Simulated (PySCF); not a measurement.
**ADC(2)/6-311+G(d) (core orbitals 3, root kind cvs-ip) run of CH4ClSi (SMILES [SiH2]CCl)**

Wanted: core ionisation energies of CH4ClSi. The job is set up through a Python script.

The results are computed with PySCF 2.14.0.

5 further runs of the same task are left out: 1 that didn't finish, 4 set aside as unsound or not needed.

### Step 1. The molecule

The species is CH4ClSi (7 atoms), meant as a doublet with charge 0. As SMILES, `[SiH2]CCl`. Geometry: relaxed at GFN2-xTB. This is one conformer, not always the lowest.

Bond lengths: Si1–C2 1.907 Å, C2–Cl3 1.791 Å, Si1–H4 1.453 Å, Si1–H5 1.458 Å, C2–H6 1.088 Å, C2–H7 1.090 Å. Angles: Si1–C2–Cl3 109.2°, Si1–C2–H6 113.5°, Si1–C2–H7 112.5°, Cl3–C2–H6 106.7°, Cl3–C2–H7 106.2°, C2–Si1–H4 111.2°, C2–Si1–H5 109.9°, H6–C2–H7 108.3°, H4–Si1–H5 116.2°.

### Step 2. Core ionisation energies at ADC(2)/6-311+G(d) (core orbitals 3, root kind cvs-ip)

run.py

```python
# [SiH2]CCl
from pyscf import gto, adc

mol = gto.M(
    atom='''
Si    -0.545550     0.186730    -1.006000
C      0.561640    -0.080140     0.523650
Cl     0.748560    -1.837440     0.815800
H     -1.797100    -0.541410    -0.881770
H     -0.656700     1.611140    -1.294190
H      1.563960     0.327040     0.409970
H      0.125200     0.334090     1.432550
''',
    verbose=3,
    spin=1,
    basis='6-311+g*',
    max_memory=1860,
)

mf = mol.UHF()
mf.kernel()
if not mf.converged:
    mf = mf.newton().run(mf.mo_coeff, mf.mo_occ)

myadc = adc.ADC(mf)
myadc.method = 'adc(2)'

myadc.method_type = 'ip'
myadc.ncvs = 3
e, vec, osc, x = myadc.kernel(nroots=2)

roots = e * 27.211386
print('root  energy (eV)  strength')
for i, (w, f) in enumerate(zip(roots, osc), 1):
    print('%3d %10.4f %10.5f' % (i, w, f))
```

On the command line:

```bash
$ OMP_NUM_THREADS=1 python run.py
```

Output:

```text
converged SCF energy = -788.598949357983  <S^2> = 0.75395359  2S+1 = 2.0039497
MP2 correlation energy of reference state (a.u.) = -0.53872096
root  energy (eV)  strength
  1   293.0938    0.77845
  2   293.0959    0.77838
```

It took 8.7 s on 1 thread of Intel Xeon at 2.80GHz (Skylake/Cascade Lake), shared host; peak memory 0.72 GiB.

### Step 3. Results

At ADC(2)/6-311+G* (core orbitals 3, root kind cvs-ip):

| quantity | value |
| --- | --- |
| dipole moment (Hartree–Fock density) | 2.13 D |
| HOMO energy (Hartree–Fock orbitals) (highest over α and β) | -9.08 eV |
| LUMO energy (Hartree–Fock orbitals) (lowest over α and β) | 0.86 eV |
| correlation energy | -538.7 mEh |
| ⟨S²⟩ of the reference determinant | 0.754 |
| core ionisation energy | 293.09 eV |

Mulliken charges of the mean-field density run from -0.94 on C2 to +0.45 on Si1; in a basis this large or diffuse they mean little.
